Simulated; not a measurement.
in.yaml

```yaml
crystal:
  periodic: [false, false, false]
  atoms:
    - {symbol: In, position_ang: [0.000000, 0.017034, -0.038458]}
    - {symbol: H, position_ang: [0.000000, -1.726316, -0.276632]}
    - {symbol: H, position_ang: [0.384545, -0.107040, 2.328746]}
    - {symbol: H, position_ang: [-0.384545, -0.107040, 2.328746]}
basis:
  gaussian: {orbitals: def2-TZVPP}
magnetization: {spin_polarized: true, initial_magnetization: 4}
correlation: {method: ccsd_t, electrons: outside_noble_gas}
output: {forces: true}
```

```sh
$ dft run in.yaml --threads 1 --pin off --events-out ev --progress --plain --max-ram 2393MiB
```

Log:

```
706 factors; integrals over basis functions are off by at most 1.2e-3 eV
mean field evaluation 1: about -5186.3924 eV, gradient 8.7e0 eV
mean field evaluation 2: about -5186.4058 eV, gradient 8.7e0 eV
mean field evaluation 4: about -5188.1969 eV, gradient 2.1e0 eV
mean field evaluation 8: about -5188.3210 eV, gradient 4.2e-3 eV
mean field evaluation 16: about -5188.1820 eV, gradient 2.1e0 eV
mean field evaluation 32: about -5186.3480 eV, gradient 1.2e-2 eV
mean field evaluation 64: about -5186.5233 eV, gradient 1.4e0 eV
mean field -5188.32102879 eV, -190.6672810379 hartree, gradient 2.9e-6 eV, S^2 6.006884; 2 other end points of the search recorded, 0 dependent functions left out
determinant -5188.32102879 eV, -190.6672810379 hartree, with singles and doubles -5190.06887922 eV, -190.7315133564 hartree
determinant -5186.34798942 eV, -190.5947731782 hartree, with singles and doubles -5188.01417112 eV, -190.6560042265 hartree
determinant -5185.15989694 eV, -190.5511115850 hartree, with singles and doubles -5186.87658420 eV, -190.6141986780 hartree
9 core orbitals not correlated: weight in the atoms' cores, before any rotation towards them, 0.979 or more for the frozen orbitals, at most 0.014 for the correlated occupied ones
reference -5188.32102879 eV, -190.6672810379 hartree; 5, 1 occupied and 78, 82 virtual orbitals, 706 factors
second order -1.33118664 eV of doubles, -0.00000000 eV of singles
cycle   1  -1.69675534 eV  change   -1.8e-1 eV  update   1.6e-2
cycle   2  -1.70332991 eV  change   -6.6e-3 eV  update   5.4e-3
cycle   3  -1.70647154 eV  change   -3.1e-3 eV  update   2.5e-3
cycle   4  -1.70749148 eV  change   -1.0e-3 eV  update   1.2e-3
cycle   5  -1.70742408 eV  change    6.7e-5 eV  update   4.1e-4
cycle   6  -1.70741531 eV  change    8.8e-6 eV  update   1.6e-4
cycle   7  -1.70744672 eV  change   -3.1e-5 eV  update   4.8e-5
cycle   8  -1.70745793 eV  change   -1.1e-5 eV  update   1.5e-5
cycle   9  -1.70746001 eV  change   -2.1e-6 eV  update   4.9e-6
cycle  10  -1.70746037 eV  change   -3.6e-7 eV  update   1.4e-6
cycle  11  -1.70746035 eV  change    1.6e-8 eV  update   5.1e-7
perturbative correction -0.02033447 eV, -0.0007472780 hartree
the calculation of the forces begins
Total energy: -5190.04882362 eV, -190.7307763265 hartree
Atom 0 at     0.000000     0.017034    -0.038458 Å, force     0.000000     3.039114    -1.073524 eV/Å
Atom 1 at     0.000000    -1.726316    -0.276632 Å, force     0.000000    -2.912912    -0.326213 eV/Å
Atom 2 at     0.384545    -0.107040     2.328746 Å, force    -0.558148    -0.063101     0.699869 eV/Å
Atom 3 at    -0.384545    -0.107040     2.328746 Å, force     0.558148    -0.063101     0.699869 eV/Å
Dipole moment:    -0.000000    -0.280556     0.281944 e Å
```

Forces (eV/Å):
```
In   0.000  3.039 -1.074
H    0.000 -2.913 -0.326
H   -0.558 -0.063  0.700
H    0.558 -0.063  0.700
```

Ran on 1 thread of Intel Xeon, shared host: 41 s wall, 0.69 GiB peak host memory.
